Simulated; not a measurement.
Input file:

```yaml
crystal:
  periodic: [false, false, false]
  atoms:
    - {symbol: C, position_ang: [0.000000, 0.000000, -1.528560]}
    - {symbol: B, position_ang: [0.000000, 0.000000, -0.072637]}
    - {symbol: Cl, position_ang: [0.000000, 0.000000, 1.601197]}
basis:
  gaussian: {orbitals: cc-pVDZ}
magnetization: {spin_polarized: true, initial_magnetization: 0}
hamiltonian: {xc: {name: PBE}}
output: {orbitals: {seedname: orbitals}}
```

```sh
$ dft run in.yaml --threads 1 --pin off --events-out ev --progress --plain --max-ram 2393MiB
```

(1) Roughly how long does this take on 1 thread of Intel Xeon, shared host, and how much host memory?

```
460 factors; integrals over basis functions are off by at most 1.3e-3 eV
mean field evaluation 1: about -14216.0892 eV, gradient 3.1e1 eV
mean field evaluation 2: about -14166.5502 eV, gradient 7.3e1 eV
mean field evaluation 4: about -14221.4754 eV, gradient 1.4e1 eV
mean field evaluation 8: about -14222.5409 eV, gradient 2.8e0 eV
mean field evaluation 16: about -14222.5939 eV, gradient 2.5e-5 eV
mean field evaluation 32: about -14223.0941 eV, gradient 9.6e-1 eV
mean field evaluation 64: about -14221.7956 eV, gradient 9.6e0 eV
mean field evaluation 96: about -14222.4697 eV, gradient 2.9e-5 eV
mean field evaluation 128: about -14223.4746 eV, gradient 3.8e-1 eV
mean field -14223.47537695 eV, -522.7030790852 hartree, gradient 1.6e-5 eV, S^2 1.003065; 11 other end points of the search recorded, 0 dependent functions left out
reference -14223.47540058 eV, -522.7030799536 hartree; 14, 14 occupied and 32, 32 virtual orbitals, 460 factors
Total energy: -14223.47540058 eV, -522.7030799536 hartree
```

## Answers

(1) 21 s wall and 0.1 GiB.
